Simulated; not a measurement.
Input file:

```yaml
crystal:
  periodic: [false, false, false]
  atoms:
    - {symbol: Se, position_ang: [0.000000, 0.000000, 0.000000]}
    - {symbol: Be, position_ang: [0.000000, 0.000000, 1.948600]}
basis:
  gaussian: {orbitals: aug-cc-pVDZ, fitting: {mean_field: def2-universal-jkfit}}
magnetization: {spin_polarized: true, initial_magnetization: 2}
correlation: {method: mp2, electrons: outside_noble_gas}
output: {forces: true}
```

```sh
$ dft run in.yaml --threads 1 --pin off --events-out ev --progress --plain --max-ram 2393MiB
```

The program prints:

```
317 factors; integrals over basis functions are off by at most 5.3e-1 eV
mean field evaluation 1: about -65698.9967 eV, gradient 6.9e0 eV
mean field evaluation 2: about -65699.8303 eV, gradient 3.3e0 eV
mean field evaluation 4: about -65700.1521 eV, gradient 5.5e-1 eV
mean field evaluation 8: about -65699.1786 eV, gradient 7.3e0 eV
mean field -65700.16124636 eV, -2414.4363926351 hartree, gradient 1.0e-6 eV, S^2 2.008066; 2 other end points of the search recorded, 0 dependent functions left out
15 core orbitals not correlated: weight in the atoms' cores, before any rotation towards them, 1.000 or more for the frozen orbitals, at most 0.000 for the correlated occupied ones
reference -65700.16124636 eV, -2414.4363926351 hartree; 5, 3 occupied and 39, 41 virtual orbitals, 317 factors
second order -3.02369208 eV of doubles, -0.00000000 eV of singles
the calculation of the forces begins
mean field evaluation 16: about -65700.1612 eV, gradient 1.0e-6 eV
Total energy: -65703.18493844 eV, -2414.5475112694 hartree
Atom 0 at     0.000000     0.000000     0.000000 Å, force    -0.000000     0.000000    -1.926496 eV/Å
Atom 1 at     0.000000     0.000000     1.948600 Å, force     0.000000    -0.000000     1.926496 eV/Å
Dipole moment:    -0.000000     0.000000     0.044038 e Å
```

Forces (eV/Å):
```
Se   0.000  0.000 -1.926
Be   0.000  0.000  1.926
```

Ran on 1 thread of AMD EPYC 9B14, shared host: 0.69 s wall, 0.18 GiB peak host memory.
